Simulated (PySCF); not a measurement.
## Atomic charges by several schemes

Thioacetone, C₃H₆S.
Geometry (PBE0-D3(BJ)/def2-TZVP, Å), atoms numbered from 1 in this order:
```
atom  x, y, z in Å
C1    -1.2203   -0.1190    0.3251
C2    -0.0712    0.3144   -0.5239
C3     1.2749   -0.0864   -0.0161
S4    -0.2681    1.1664   -1.8870
H5    -1.0793    0.2281    1.3547
H6    -1.2507   -1.2134    0.3724
H7    -2.1669    0.2517   -0.0604
H8     2.0582    0.1372   -0.7363
H9     1.4834    0.4532    0.9153
H10    1.2904   -1.1519    0.2357
```

Density: PBE0/pcSseg-2 (PySCF); schemes: Mulliken, IAO, Hirshfeld and ESP-fitted. Geometry: PBE0-D3(BJ)/def2-TZVP; no solvent, vibrations or thermal averaging.

Task: Give the atomic charges in each scheme.

Result: In e; atoms taken as equivalent share a row and are averaged (×n: the atom named and its like, n in all):

```tsv
atom	environment	Mulliken	IAO	Hirshfeld	ESP-fitted
C1/C3	methyl carbon	+0.005	-0.448	-0.128	-0.454
C2	thiocarbonyl carbon	-0.112	-0.006	+0.055	+0.384
S4	thiocarbonyl sulfur	-0.176	-0.092	-0.125	-0.287
H5 (×6)	methyl hydrogen	+0.046	+0.166	+0.054	+0.135
```

Mean size of the charges over all atoms: ESP-fitted 0.239 e, IAO 0.199 e, Hirshfeld 0.076 e, Mulliken 0.057 e. Each set sums to the total charge, 0, to within 0.001 e. The ESP scheme fits charges at the nuclei, held to the total charge, to the electrostatic potential on points at 1.4 to 2.0 times the van der Waals radii.

Some averages cover members that differ in this geometry: H5 (×6), ESP-fitted +0.104 to +0.152; H5 (×6), Mulliken +0.032 to +0.064 e.

Lowest charge. The schemes don't all agree: Mulliken S4 (-0.176); IAO C1/C3 (-0.448); Hirshfeld C1/C3 (-0.128); ESP-fitted C1/C3 (-0.454).

Highest charge. The schemes don't all agree: Mulliken H5 (×6) (+0.046); IAO H5 (×6) (+0.166); Hirshfeld C2 (+0.055); ESP-fitted C2 (+0.384).

Task: How many electrons does the Mulliken scheme count on C2?

Result: Z − q = 6 − (-0.112) = 6.112.

Task: Sum the charges by element, for elements with more than one atom.

Result: 
| element | atoms | Mulliken | IAO | Hirshfeld | ESP-fitted |
| --- | --- | --- | --- | --- | --- |
| C | 3 | -0.101 | -0.901 | -0.202 | -0.523 |
| H | 6 | +0.276 | +0.994 | +0.327 | +0.810 |

These values come from a run that also computed NMR shieldings. Time: 19 s (grids of density and orbitals included); peak memory 1.1 GiB. Hardware: one thread, Arm Neoverse V2 (aarch64), no GPU, shared host with 96 logical CPUs at a one-minute load of 14.
